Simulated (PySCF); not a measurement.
Q: What does the GFN2-xTB structure of InChI=1S/C5H5F/c1-2-3-4-5-6/h3-5H,1H2/b5-4+ look like in three dimensions?

A: 
```xyz
11
C5H5F angstrom
C      2.5644   -0.2543    0.0475
C      1.3389    0.1523    0.0652
C      0.0971    0.5592    0.0823
C     -1.0336   -0.3264   -0.0844
C     -2.2876    0.1064   -0.0644
F     -3.3263   -0.7328   -0.2225
H      3.0760   -0.5622    0.9462
H      3.1364   -0.3007   -0.8661
H     -0.1203    1.6100    0.2265
H     -0.8302   -1.3772   -0.2302
H     -2.6093    1.1284    0.0740
```

Any rigid rotation of these coordinates is as good. Atoms count from 1 in this order. The 6 heavy atoms lie in one plane (0.000 Å rms). The C–C distances run from 1.291 Å (C1=C2, drawn double) to 1.446 Å (C3–C4, drawn single), a spread of 0.155 Å.

Bonds between heavy atoms (Å): C1=C2 1.291, C2=C3 1.307, C3–C4 1.446, C4=C5 1.327, C5–F6 1.345.

Structure optimised with GFN2-xTB, isolated species.

Point group: Cs (every atom within 0.08 Å of its image). Whether it is a minimum is left open (no frequencies). The numbers are those of one conformer (C2–C3–C4–C5 180°).

These are computed values.

The TDDFT B3LYP/def2-SVPD run behind this (11 atoms in its input) needed 27 s of wall time on one thread of AMD EPYC 7R43, with a peak memory of 0.69 GiB. The host was shared, so the time is rough.
